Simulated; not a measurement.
The input, for the program:

```yaml
crystal:
  periodic: [false, false, false]
  atoms:
    - {symbol: Ta, position_ang: [-0.201803, 0.001703, 0.000498]}
    - {symbol: N, position_ang: [2.077599, -0.017534, -0.005129]}
    - {symbol: H, position_ang: [2.444366, -0.968068, -0.001012]}
    - {symbol: H, position_ang: [2.458402, 0.457338, 0.811899]}
    - {symbol: H, position_ang: [2.454278, 0.448639, -0.829049]}
basis:
  gaussian: {orbitals: def2-SVP}
total_charge: 1
magnetization: {spin_polarized: true, initial_magnetization: 0}
hamiltonian: {xc: hf}
output: {orbitals: {seedname: orbitals}}
```

```sh
$ dft run in.yaml --threads 1 --pin off --events-out ev --progress --plain --max-ram 4096MiB --backend cpu
```

The program prints:

```
619 factors; integrals over basis functions are off by at most 9.9e-4 eV
mean field evaluation 1: about -3046.0936 eV, gradient 3.6e1 eV
mean field evaluation 2: about -3046.0954 eV, gradient 3.6e1 eV
mean field evaluation 4: about -3052.3616 eV, gradient 2.4e0 eV
mean field evaluation 8: about -3052.6333 eV, gradient 3.2e-1 eV
mean field evaluation 16: about -3052.6432 eV, gradient 1.9e-2 eV
mean field evaluation 32: about -3054.3016 eV, gradient 8.1e-2 eV
mean field evaluation 64: about -3047.3036 eV, gradient 8.9e0 eV
mean field evaluation 96: about -3054.3813 eV, gradient 2.5e-3 eV
mean field evaluation 128: about -3054.3025 eV, gradient 2.9e-2 eV
mean field evaluation 160: about -3054.3807 eV, gradient 4.3e-2 eV
mean field evaluation 192: about -3054.3813 eV, gradient 6.6e-5 eV
mean field evaluation 224: about -3054.1539 eV, gradient 2.6e0 eV
mean field evaluation 256: about -3054.3179 eV, gradient 2.5e-1 eV
mean field evaluation 288: about -3053.6585 eV, gradient 2.1e0 eV
mean field evaluation 320: about -3054.3021 eV, gradient 6.2e-2 eV
mean field evaluation 352: about -3053.3149 eV, gradient 8.3e-1 eV
mean field evaluation 384: about -3053.5105 eV, gradient 5.1e-1 eV
mean field evaluation 416: about -3053.4185 eV, gradient 2.3e0 eV
mean field evaluation 448: about -3052.8044 eV, gradient 4.2e-1 eV
mean field evaluation 480: about -3052.3575 eV, gradient 6.6e-1 eV
mean field evaluation 512: about -3053.9849 eV, gradient 7.8e-1 eV
mean field evaluation 544: about -3054.1922 eV, gradient 4.4e-1 eV
mean field evaluation 576: about -3054.2188 eV, gradient 1.2e0 eV
mean field evaluation 608: about -3052.6433 eV, gradient 1.7e-2 eV
mean field evaluation 640: about -3054.3021 eV, gradient 1.8e-1 eV
mean field evaluation 672: about -3054.3022 eV, gradient 1.8e-1 eV
mean field evaluation 704: about -3050.6374 eV, gradient 9.0e0 eV
mean field evaluation 736: about -3054.3292 eV, gradient 1.3e0 eV
mean field evaluation 768: about -3054.1082 eV, gradient 1.6e0 eV
mean field -3054.38129372 eV, -112.2464422103 hartree, gradient 3.0e-6 eV, S^2 1.917352; 16 other end points of the search recorded, 0 dependent functions left out
reference -3054.38129372 eV, -112.2464422103 hartree; 11, 11 occupied and 50, 50 virtual orbitals, 619 factors
Total energy: -3054.38129372 eV, -112.2464422103 hartree
```

Ran on 1 thread of AMD EPYC 7R13, shared host: 15 s wall, 0.14 GiB peak host memory.
